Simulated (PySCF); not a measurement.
## Gas-phase basicity (−ΔG): calculation against experiment

These are calculated values, ωB97X-D3(BJ)/def2-TZVP in PySCF (grid level 2) at geometries from PBE0-D3(BJ)/def2-SVP. ωB97X-D3(BJ) is ωB97X-V with D3(BJ) in place of VV10. Thermal corrections: PBE0-D3(BJ)/def2-SVP frequencies, unscaled, ideal gas at 298.15 K and 1 bar, quasi-RRHO entropy.

```csv
molecule,computed / kJ/mol,measured / kJ/mol,difference
"propylene, C=CC (C3H6)",743,723,21
CS(C)=O (C2H6OS),871,854,17
"tert-amylamine, CCC(C)(C)N (C5H13N)",921,904,17
"N-isopropylmethylamine, CNC(C)C (C4H11N)",929,919,9
"2-methylimidazole, Cc1ncc[nH]1 (C4H6N2)",950,930,21
```

Measured values: NIST Chemistry WebBook, evaluated or the median of agreeing entries. Evaluated proton affinities, basicities and acidities carry uncertainties of about 8 kJ/mol, some more. Mean signed difference 16.9 kJ/mol, mean absolute 16.9 kJ/mol, over these rows.

Problem. What do calculation and experiment give for hydrazine, `NN` (H4N2)?

Solution. Computed 844 kJ/mol, measured 822 kJ/mol.

Differences come from unrounded values, so a last digit can differ from that of the printed terms.

Cost: 6 timed runs behind this (inputs of 6 to 19 atoms) took 45 s to 28 min of wall time each (median 8.9 min), on one thread of Arm Neoverse V1 or Arm Neoverse V2. The hosts were shared with other jobs, which can slow a run.
